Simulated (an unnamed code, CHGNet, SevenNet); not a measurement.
# Chalcopyrite AgAlS2: properties by level of theory

```json
[
 {"level (code)": "CHGNet 0.3.0", "equilibrium lattice constant a (Å)": "5.788", "c axis length (Å)": "10.350"},
 {"level (code)": "SevenNet-0", "equilibrium lattice constant a (Å)": "5.780", "c axis length (Å)": "[?]"},
 {"level (code)": "SevenNet-l3i5", "equilibrium lattice constant a (Å)": "[?]", "c axis length (Å)": "10.520"},
 {"level (code)": "LDA (unnamed code)", "equilibrium lattice constant a (Å)": "[?]", "c axis length (Å)": "[?]"}
]
```

Question: What belongs in the gaps?

Answer: 
- SevenNet-0, c axis length (Å): 10.433
- SevenNet-l3i5, equilibrium lattice constant a (Å): 5.748
- LDA (unnamed code), equilibrium lattice constant a (Å): 5.553
- LDA (unnamed code), c axis length (Å): 10.408

The unnamed code's density-functional and Hartree–Fock values are scalar-relativistic unless marked +SOC, with PAW data made under PBE.
